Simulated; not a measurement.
Compare A (`C=COCC`) with its isomer B (`CC(C)=CO`).

Calculated with an electronic-structure code (gas phase, PBE0-D4/def2-TZVP geometries, no zero-point term in ΔE). CCSD(T)/CBS is the MP2 limit (def2-TZVPP, def2-QZVPP) plus CCSD(T) − MP2 in def2-TZVPP, frozen cores. Functionals use def2-TZVPP. B3LYP here is the variant with VWN-RPA as its local correlation; programs differ in this. Each species was taken in one conformer, which may not be the lowest.

(1) Which isomer does CCSD(T)/CBS put lower? Give the gap. (Best estimate.)

(2) Give E(B) − E(A) in kJ/mol with B3LYP-D4, MP2/def2-TZVPP, B2PLYP, B3LYP, PBE0-D4, r2SCAN-D4, LDA (SPW92). (Estimate.)

(3) Does the order hold for the free energy at 298.15 K (harmonic terms from PBE0-D4)? (Best estimate.)

Largest T1 diagnostic: 0.012.

Results:

(1) The program gave: B, by 39.2 kJ/mol.

(2) The calculation gave: B3LYP-D4 -34.8, MP2/def2-TZVPP -42.3, B2PLYP -34.9, B3LYP -33.1, PBE0-D4 -41.1, r2SCAN-D4 -37.0, LDA (SPW92) -41.1. None reverses the order clearly.

(3) The program gave: Yes: G(B) − G(A) = -44.0 kJ/mol, for one conformer each.

In def2-TZVPP, CCSD(T) changes the Hartree–Fock value by −10.2 kJ/mol (the triples alone add −0.4 kJ/mol) and MP2 changes it by −15.5 kJ/mol. At CCSD(T), def2-SVP lies +3.6 kJ/mol from the extrapolated value and def2-TZVPP +2.2 kJ/mol.

Wall times of runs on species here (13 atoms): PBE0-D4/def2-TZVPP single point (2 runs), 2.2 to 2.7 s each; r2SCAN-D4/def2-TZVPP single point (2 runs), 4.1 to 5.5 s each; MP2/def2-QZVPP single point (2 runs), 24 to 27 s each; CCSD(T)/def2-TZVPP single point (2 runs), 3.1 to 3.4 min each. They ran on 4 threads of Arm Neoverse V1 or Arm Neoverse V2. The hosts were shared, and the program was a development build.
